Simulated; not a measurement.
Ideal-gas functions of C$_{2}$H$_{4}$ClFO (`OC(Cl)CF`) at 600 K and 1 bar, from a frequency run at PBE0-D4/def2-TZVP.

Molar mass 98.5 g/mol, point group C1 (symmetry number 1), electronic degeneracy 1, moments of inertia 90.188, 169.553, 213.879 u Å². Harmonic wavenumbers (cm⁻¹, unscaled): 114, 228, 353, 373, 484, 623, 725, 916, 1023, 1105, 1165, 1248, 1283, 1318, 1408, 1439, 1488, 3065, 3133, 3140, 3806.

Use S(trans) = R[1.5 ln M + 2.5 ln T − 1.1517]; rotational temperatures θ = 24.2544 K / I; S(rot) = R[ln(√π/σ · √(T³/θAθBθC)) + 1.5]; for each mode x = 1.438777 ν̃/T, S = R[x/(eˣ − 1) − ln(1 − e⁻ˣ)] and H = RT x/(eˣ − 1); 1 cm⁻¹ = 0.0119627 kJ/mol; R = 8.31446 J/(mol·K).

By hand: the entropy, in J/(mol·K).

Translation 180.6. Rotation: θ = 0.2689, 0.143, 0.1134 K, giving 119.6. Vibration, mode by mode: 19.12, 13.44, 9.94, 9.51, 7.53, 5.71, 4.69, 3.26, 2.67, 2.28, 2.04, 1.74, 1.63, 1.52, 1.28, 1.21, 1.10, 0.04, 0.04, 0.04, 0.01, in all 88.8. Electronic 0.0. Sum 389.0 J/(mol·K).

By hand: H − E and G − E in kJ/mol, counted from the electronic energy.

Zero-point energy ½ × 28437 × 0.0119627 = 170.1; thermal vibration 29.4; translation, rotation and pV give 4 RT = 20.0. H − E = 219.5 kJ/mol, and G − E = 219.5 − 600 × 389.0/1000 = -13.9 kJ/mol.

Vibration gives 23 % of the entropy, 19.1 J/(mol·K) of it from the mode under 150 cm⁻¹: soft modes count most, and the harmonic formula is weakest for them. The sum counts one conformer and one mirror image; others add a mixing term.

Wall times of runs on this molecule (9 atoms): PBE0-D4/def2-TZVP relaxation, 16 s; PBE0-D4/def2-TZVP vibrational analysis, 72 s. They ran on 4 threads of Intel Xeon Platinum 8581C. The hosts were shared, so the times are rough. The program was a development build.
